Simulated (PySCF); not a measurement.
Compound: C3H6P (charge +1).
Numbering: `[CH3:1][PH+:2]1[CH:3]=[CH:4]1`

Structure used (GFN2-xTB), in Å, numbered top down from 1:
```
atom  x, y, z in Å
C1    -1.5342    0.1545    0.3148
P2    -0.0028   -0.3554   -0.5150
C3     1.5404   -0.4846    0.3698
C4     1.4940    0.6068   -0.3891
H5    -1.2884    0.7605    1.1897
H6    -2.1550    0.7408   -0.3666
H7    -2.1010   -0.7232    0.6341
H8    -0.1278   -1.1430   -1.6403
H9     2.1448   -1.0325    1.0636
H10    2.0389    1.4807   -0.6835
```

Probes without a nucleus sit at each ring's centroid and 1 Å off its mean plane on both sides; NICS is minus the shielding there, NICSzz its component along the normal. Level: GIAO PBE0/pcSseg-1 (PySCF, non-relativistic, gas phase) on the GFN2-xTB geometry, one conformer.

Ring bond lengths (Å), with Mayer bond orders in brackets: P2–C3 1.783 (1.05), C3–C4 1.330 (1.55), C4–P2 1.784 (1.05).

Question: What do the NICS probes read (ppm)?

Answer: 
```tsv
ring	type	NICS(0)	NICS(1), two faces	NICS(1)zz, two faces	rms pucker (Å)	centre to ring atoms, mean (Å)
P2–C3–C4	3-membered ring with P; formal bonds 1 double, 2 single	-24.1	-10.4 / -9.8	-19.4 / -17.1	0.00	0.94
```

Question: What do they say, and how far can they be read as aromaticity?

Answer: 
- P2–C3–C4: mean NICS(1)zz -18.3 ppm, shielded. P2 has four or more neighbours, so the value isn't read as a sign of a π ring current. NICS(0) lies 14 ppm below the mean NICS(1).

Question: What field does 1 T along the ring normal induce along that normal at the second NICS(1) probe listed for ring P2–C3–C4, 1 Å off the ring?

Answer: NICSzz × B0 = -17.1 ppm × 1 T = -17 μT, against the applied field.

Question: How shielded are the nuclei of the rings and their hydrogens (means over atoms taken as equivalent)?

Answer: 
```
  atoms             environment  σ isotropic (ppm)  principal values of the symmetric part, first atom (ppm)
     P2  phosphonium phosphorus              508.1                                       288.7, 350.2, 885.3
C3 (×2)        alkene CH carbon               48.8                                        -95.2, 58.5, 183.1
     H8            P–H hydrogen              26.33                                          19.6, 22.6, 36.8
H9 (×2)        vinylic hydrogen              22.51                                          20.2, 22.0, 25.3
```

The run took about 19 s of CPU time (one thread, shared machine). This is the whole shielding run at PBE0/pcSseg-1, SCF included.
